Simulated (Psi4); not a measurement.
# [OF2]+ (SMILES F[O+]F) at UM06-L/cc-pVQZ (density fitting, sweep point 3)

Aim: the vertical doublet–quartet gap of [OF2]+ at UM06-L/cc-pVQZ (density fitting, sweep point 3), from 2 runs. 

The calculation is run with Psi4 1.11.

## 1. Starting point

The species is [OF2]+ (3 atoms), meant as a doublet with charge +1. As SMILES, `F[O+]F`. The coordinates come from a PBE0-D4/def2-TZVP relaxation.

Bond lengths: F1–O2 1.297 Å, O2–F3 1.297 Å. Angles: F1–O2–F3 108.0°.

## 2. A single-point energy at UM06-L/cc-pVQZ (density fitting, sweep point 3)

calc.in reads:

```
memory 1.6 GB

molecule m {
  1 2
  F      0.920200    -0.309010     0.473410
  O      0.000640     0.505210     0.055670
  F     -0.920840    -0.196190    -0.529090
  symmetry c1
}

set {
  reference            uks
  puream               true
  scf_type             df
  dft_radial_points    99
  dft_spherical_points 590
  maxiter              100
}

energy_value, wavefunction = energy('m06-l/cc-pVQZ', return_wfn=True)
print_variables()
```

The run is started by

```bash
$ psi4 calc.in calc.out -n 1
```

calc.out:

```text
[...]
  Running in c1 symmetry.
[...]
  Nuclear repulsion =   79.155290775448890
[...]
  Multiplicity = 2
[...]
  Nalpha       = 13
  Nbeta        = 12
[...]
    Number of basis functions: 165
[...]
   @DF-UKS iter   1:  -274.21970318350560    4.20940e-01   2.81830e-03 DIIS/ADIIS
[...]
   @DF-UKS iter   9:  -274.29044423123582   -8.12856e-07   6.90910e-07 DIIS
[...]
   @S^2 Observed:                7.531669637E-01
[...]
    Orbital Energies [Eh]
    ---------------------
    Alpha Occupied:
       1A    -25.001645     2A    -25.001641     3A    -19.666938
       4A     -1.797314     5A     -1.637081     6A     -1.306538
       7A     -1.019076     8A     -0.962027     9A     -0.956615
      10A     -0.819485    11A     -0.784669    12A     -0.784452
      13A     -0.704483
    Alpha Virtual:
      14A     -0.458126    15A     -0.407340    16A      0.081360
      17A      0.087578    18A      0.123388    19A      0.125128
      20A      0.256125    21A      0.261326    22A      0.288095
      23A      0.305911    24A      0.308817    25A      0.409524
[...]
  @DF-UKS Final Energy:  -274.29044423123582
   => Energetics <=
    Nuclear Repulsion Energy =             79.1552907754488899
    One-Electron Energy =                -528.3165477252148321
    Two-Electron Energy =                 203.7921866159325077
    DFT Exchange-Correlation Energy =     -28.9213738974023755
    Empirical Dispersion Energy =           0.0000000000000000
    VV10 Nonlocal Energy =                  0.0000000000000000
    Total Energy =                       -274.2904442312358242
[...]
 Multipole Moments:
 ------------------------------------------------------------------------------------
     Multipole            Electronic (a.u.)      Nuclear  (a.u.)        Total (a.u.)
 ------------------------------------------------------------------------------------
 L = 1.  Multiply by 2.5417464519 to convert [e a0] to [Debye]
 Dipole X            :         -0.0126466            0.0231422            0.0104956
 Dipole Y            :         -0.2337783            0.4280823            0.1943040
 Dipole Z            :          0.0000000            0.0000000            0.0000000
 Magnitude           :                                                    0.1945872
[...]
```

Wall time 46 s (1 thread of Intel Xeon at 2.70GHz, shared host); peak memory 1.1 GiB.

## 3. The quartet

f2o.inp reads:

```
memory 1600 mb

molecule m {
  1 4
  F      0.920200    -0.309010     0.473410
  O      0.000640     0.505210     0.055670
  F     -0.920840    -0.196190    -0.529090
  units angstrom
  symmetry c1
}

set basis cc-pVQZ
set reference uks
set puream true
set scf_type df
set dft_radial_points 99
set dft_spherical_points 590
set maxiter 100

energy('m06-l')
```

The run is started by

```bash
$ psi4 -i f2o.inp -o f2o.out -n 1
```

f2o.out:

```text
[...]
  Running in c1 symmetry.
[...]
  Nuclear repulsion =   79.155290775448890
[...]
  Multiplicity = 4
[...]
  Nalpha       = 14
  Nbeta        = 11
[...]
    Number of basis functions: 165
[...]
   @DF-UKS iter   1:  -273.98682688563963    6.53816e-01   1.74735e-03 ADIIS/DIIS
[...]
   @DF-UKS iter  12:  -274.02524336962011    2.57390e-07   5.46133e-07 DIIS
[...]
   @S^2 Observed:                3.764692733E+00
[...]
    Orbital Energies [Eh]
    ---------------------
    Alpha Occupied:
       1A    -24.991980     2A    -24.991970     3A    -19.587443
       4A     -1.789375     5A     -1.655156     6A     -1.322109
       7A     -1.030834     8A     -0.973223     9A     -0.952460
      10A     -0.833069    11A     -0.823183    12A     -0.809984
      13A     -0.704252    14A     -0.484482
    Alpha Virtual:
      15A     -0.426399    16A      0.086289    17A      0.094913
      18A      0.121534    19A      0.129976    20A      0.260609
      21A      0.263279    22A      0.294720    23A      0.308153
      24A      0.313414    25A      0.410046    26A      0.540604
[...]
  @DF-UKS Final Energy:  -274.02524336962011
   => Energetics <=
    Nuclear Repulsion Energy =             79.1552907754488899
    One-Electron Energy =                -528.5468662045634574
    Two-Electron Energy =                 204.4007382491792555
    DFT Exchange-Correlation Energy =     -29.0344061896847911
    Empirical Dispersion Energy =           0.0000000000000000
    VV10 Nonlocal Energy =                  0.0000000000000000
    Total Energy =                       -274.0252433696201138
[...]
 Multipole Moments:
 ------------------------------------------------------------------------------------
     Multipole            Electronic (a.u.)      Nuclear  (a.u.)        Total (a.u.)
 ------------------------------------------------------------------------------------
 L = 1.  Multiply by 2.5417464519 to convert [e a0] to [Debye]
 Dipole X            :         -0.0136107            0.0231422            0.0095315
 Dipole Y            :         -0.2465955            0.4280823            0.1814867
 Dipole Z            :          0.0000000            0.0000000            0.0000000
 Magnitude           :                                                    0.1817368
[...]
```

Wall time 55 s (1 thread of Intel Xeon at 2.70GHz, shared host); peak memory 1.1 GiB.

## 4. Results

Level: UM06-L/cc-pVQZ (density fitting, sweep point 3).

```
                                        quantity          value
                           doublet: total energy  -274.29044 Eh
     doublet: HOMO energy (highest over α and β)      -19.17 eV
      doublet: LUMO energy (lowest over α and β)      -16.95 eV
                                   doublet: ⟨S²⟩          0.753
                           quartet: total energy  -274.02524 Eh
     quartet: HOMO energy (highest over α and β)      -13.18 eV
                                   quartet: ⟨S²⟩          3.765
vertical energy of the quartet above the doublet       7.216 eV
```

What this shows: At this shape the quartet lies 7.22 eV (166 kcal/mol) above the doublet.
